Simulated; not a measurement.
Job for the program: R-CAM-B3LYP/def2-TZVPPD on CH3F (SMILES CF) with ghost functions. Files ending in .json are basis or fitting sets from the Basis Set Exchange.

Input:
```yaml
crystal:
  periodic: [false, false, false]
  atoms:
    - {symbol: C, position_ang: [-0.23193803, 0.52333371, 0.46189493]}
    - {symbol: F, position_ang: [1.06119503, 0.13771344, 0.82245860]}
    - {symbol: H, position_ang: [-0.80462488, 0.70245050, 1.37047248]}
    - {symbol: H, position_ang: [-0.16614723, 1.43274568, -0.13618579]}
    - {symbol: H, position_ang: [-0.68070591, -0.28023883, -0.12286077]}
basis:
  gaussian:
    orbitals: def2-TZVPPD.json
    ghost_atoms:
      - {symbol: C, position_ang: [0.61175992, 0.30547123, 4.16412767]}
      - {symbol: F, position_ang: [-0.68194591, 0.68912258, 3.80351735]}
      - {symbol: H, position_ang: [0.54709909, -0.60190499, 4.76549193]}
      - {symbol: H, position_ang: [1.18362677, 0.12354050, 3.25556873]}
      - {symbol: H, position_ang: [1.06068152, 1.11136812, 4.74563350]}
hamiltonian:
  xc: {name: CAM-B3LYP}
scf: {lower_state_search: off}
```

The head of its log:

```
WARN dft: RAYON_NUM_THREADS=2 ignored (pool sized by the plan → 2); use --threads N
Functional definition: CAM-B3LYP
these checks for a lower state are left out or cut short: stability, starts, cluster_reference, orbital_swaps, neighbouring_geometries, increment
integrals: 0.17 GiB planned
1052 factors; their error is unknown
integrals: 0.21 GiB planned
370 factors; integrals over basis functions are off by at most 3.6e-5 eV
mean field: 1.53 GiB planned
mean field evaluation 1: about -3801.5273 eV, gradient 2.9e1 eV
mean field evaluation 2: about -3801.8917 eV, gradient 2.8e1 eV
```

### Question
What total energy does the run end on?

### Answer
-139.7586 hartree.
